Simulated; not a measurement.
in.yaml

```yaml
crystal:
  periodic: [false, false, false]
  atoms:
    - {symbol: N, position_ang: [0.000000, 0.000000, 0.276300]}
    - {symbol: Li, position_ang: [0.000000, 0.000000, -1.833600]}
    - {symbol: H, position_ang: [0.000000, 0.000000, 1.557300]}
basis:
  gaussian: {orbitals: 6-31G}
magnetization: {spin_polarized: true, initial_magnetization: 3}
correlation: {method: ccsd, electrons: outside_noble_gas}
output: {forces: true}
```

```sh
$ dft run in.yaml --threads 1 --pin off --events-out ev --progress --plain --max-ram 2393MiB
```

Log:

```
290 factors; integrals over basis functions are off by at most 2.6e-4 eV
mean field evaluation 1: about -1696.0895 eV, gradient 5.6e0 eV
mean field evaluation 2: about -1696.0984 eV, gradient 5.6e0 eV
mean field evaluation 4: about -1696.6757 eV, gradient 9.1e-1 eV
mean field evaluation 8: about -1696.7390 eV, gradient 2.3e-1 eV
mean field evaluation 16: about -1696.5091 eV, gradient 2.2e0 eV
mean field evaluation 32: about -1690.6156 eV, gradient 9.2e-7 eV
mean field evaluation 64: about -1690.6375 eV, gradient 1.5e-1 eV
mean field evaluation 96: about -1683.0526 eV, gradient 2.5e0 eV
mean field evaluation 128: about -1694.6172 eV, gradient 6.3e-4 eV
mean field evaluation 160: about -1694.9850 eV, gradient 2.0e0 eV
mean field -1696.74163150 eV, -62.3541048649 hartree, gradient 1.1e-6 eV, S^2 3.812153; 8 other end points of the search recorded, 0 dependent functions left out
determinant -1696.74163150 eV, -62.3541048649 hartree, with singles and doubles -1698.90342290 eV, -62.4335492336 hartree
determinant -1695.07219707 eV, -62.2927542810 hartree, with singles and doubles -1697.21167909 eV, -62.3713787951 hartree
determinant -1694.61718541 eV, -62.2760329110 hartree, with singles and doubles -1696.89309411 eV, -62.3596710132 hartree
determinant -1690.74513856 eV, -62.1337378137 hartree, with singles and doubles -1692.76521948 eV, -62.2079744183 hartree
determinant -1690.61564471 eV, -62.1289790027 hartree, with singles and doubles -1692.60969668 eV, -62.2022590611 hartree
2 core orbitals not correlated: weight in the atoms' cores, before any rotation towards them, 1.000 or more for the frozen orbitals, at most 0.000 for the correlated occupied ones
reference -1696.74163150 eV, -62.3541048649 hartree; 5, 2 occupied and 13, 16 virtual orbitals, 290 factors
second order -1.66099278 eV of doubles, -0.00000000 eV of singles
cycle   1  -2.16169743 eV  change    9.4e-5 eV  update   1.1e-3
cycle   2  -2.16218632 eV  change   -4.9e-4 eV  update   8.3e-4
cycle   3  -2.16252381 eV  change   -3.4e-4 eV  update   3.1e-4
cycle   4  -2.16284372 eV  change   -3.2e-4 eV  update   1.7e-4
cycle   5  -2.16306641 eV  change   -2.2e-4 eV  update   5.3e-5
cycle   6  -2.16314335 eV  change   -7.7e-5 eV  update   1.2e-5
cycle   7  -2.16314932 eV  change   -6.0e-6 eV  update   3.6e-6
cycle   8  -2.16314804 eV  change    1.3e-6 eV  update   1.8e-6
cycle   9  -2.16314744 eV  change    6.0e-7 eV  update   7.0e-7
the calculation of the forces begins
Total energy: -1698.90477895 eV, -62.4335990672 hartree
Atom 0 at     0.000000     0.000000     0.276300 Å, force    -0.000000    -0.000000     4.023763 eV/Å
Atom 1 at     0.000000     0.000000    -1.833600 Å, force     0.000000     0.000000    -0.211598 eV/Å
Atom 2 at     0.000000     0.000000     1.557300 Å, force     0.000000    -0.000000    -3.812165 eV/Å
Dipole moment:    -0.000000     0.000000     1.069366 e Å
```

Forces (eV/Å):
```
N    0.000  0.000  4.024
Li   0.000  0.000 -0.212
H    0.000  0.000 -3.812
```

Ran on 1 thread of Arm Neoverse V2, shared host: 0.54 s wall, 0.14 GiB peak host memory.
